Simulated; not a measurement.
# Reading a saddle point

A first-order saddle point of C3H8O, closed shell, PBE0-D4/def2-TZVP, with one imaginary mode of 1973i cm⁻¹:

```csv
atom,x (Å),y (Å),z (Å)
O1,-1.3169,-1.3119,-0.6797
C2,-0.6496,0.4214,-0.7621
H3,-0.7182,0.5786,-1.8334
H4,-1.4541,0.8671,-0.1871
C5,0.5871,0.1093,-0.1578
C6,0.8535,0.4552,1.2839
H7,1.4485,0.0920,-0.8216
H8,-0.1325,-1.1058,-0.3104
H9,-1.3858,-1.7301,-1.5489
H10,1.2367,1.4742,1.4104
H11,1.5893,-0.2213,1.7247
H12,-0.0580,0.3710,1.8821
```

Program: an electronic-structure code. Basis: def2-TZVPP and def2-QZVPP. Cores are frozen in the correlated methods. Extrapolation: Hartree–Fock as exp(−7.88 √X), correlation as X^−2.97.

(1) Which contacts change along the imaginary mode, and what lies on either side? (A judgement: the text doesn't fix the answer.)

(2) Which side is lower, and how far does the saddle lie above each? (An estimate is asked for; the value comes from the calculation.)

T1 diagnostic: at most 0.017.

Answers

(1) By the calculation: The step is C₃H₈O (CCCO) → C₃H₆ (C=CC) + H₂O, with the molecules in contact on both sides. Shortening one way: O1–H8; lengthening the same way: O1–C2, C5–H8.
```csv
pair,one side (Å),saddle (Å),other side (Å)
O1–H8,2.72,1.26,0.97
O1–C2,1.41,1.86,3.38
C5–H8,1.10,1.42,2.40
```

(2) By the calculation: The side with O1–C2, C5–H8 short is lower by 7.91 kcal/mol; the saddle lies 71.89 kcal/mol above it and 63.97 kcal/mol above the other (CCSD(T) at an estimated basis limit (MP2 extrapolated from triple and quadruple zeta, plus CCSD(T) − MP2 in triple zeta); electronic energies).

For scale, one of the runs: CCSD(T)/def2-TZVPP, 236 basis functions, launched by `dft run in.yaml --threads 4 --pin off --events-out ev --progress --plain --max-ram 9574MiB`. Time: 100 s of wall clock on 4 CPU threads of an Arm Neoverse V1; the host was shared. Peak host memory: 4.6 GiB.
